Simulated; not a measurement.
in.yaml

```yaml
crystal:
  periodic: [false, false, false]
  atoms:
    - {symbol: C, position_ang: [0.000000, -0.214501, 2.273453]}
    - {symbol: Ge, position_ang: [0.000000, 0.078542, 0.391845]}
    - {symbol: Si, position_ang: [0.000000, -0.160665, -1.922927]}
    - {symbol: H, position_ang: [0.000000, 1.372452, -1.749119]}
basis:
  gaussian: {orbitals: cc-pVDZ}
magnetization: {spin_polarized: false, initial_magnetization: 1}
correlation: {method: fic_nevpt4_sd, electrons: outside_noble_gas, active_space: {window: {electrons: 9, orbitals: 9}}}
```

```sh
$ dft run in.yaml --threads 1 --pin off --events-out ev --progress --plain --max-ram 2393MiB
```

Log:

```
690 factors; integrals over basis functions are off by at most 1.2e-3 eV
mean field evaluation 1: about -65372.5788 eV, gradient 1.5e1 eV
mean field evaluation 2: about -65372.5842 eV, gradient 1.5e1 eV
mean field evaluation 4: about -65374.0648 eV, gradient 4.3e0 eV
mean field evaluation 8: about -65374.4061 eV, gradient 2.9e-1 eV
mean field evaluation 16: about -65365.7951 eV, gradient 2.6e1 eV
mean field evaluation 32: about -65373.7605 eV, gradient 2.8e-2 eV
mean field evaluation 64: about -65373.6321 eV, gradient 8.1e-1 eV
mean field evaluation 96: about -65372.8536 eV, gradient 3.5e0 eV
mean field evaluation 128: about -65372.6361 eV, gradient 5.7e0 eV
mean field -65374.40969613 eV, -2402.4652439665 hartree, gradient 2.6e-6 eV, S^2 0.750000; 15 other end points of the search recorded, 0 dependent functions left out
reference -65374.40969613 eV, -2402.4652439665 hartree; 27, 26 occupied and 37, 38 virtual orbitals, 690 factors
state -65377.57840667 eV, -2402.5816919308 hartree
state -65377.57840667 eV, -2402.5816919308 hartree; corrected -65383.49000077 eV, -2402.7989390069 hartree
Total energy: -65383.49000077 eV, -2402.7989390069 hartree
```

Ran on 1 thread of Arm Neoverse V1, shared host: 30 s wall, 0.38 GiB peak host memory.
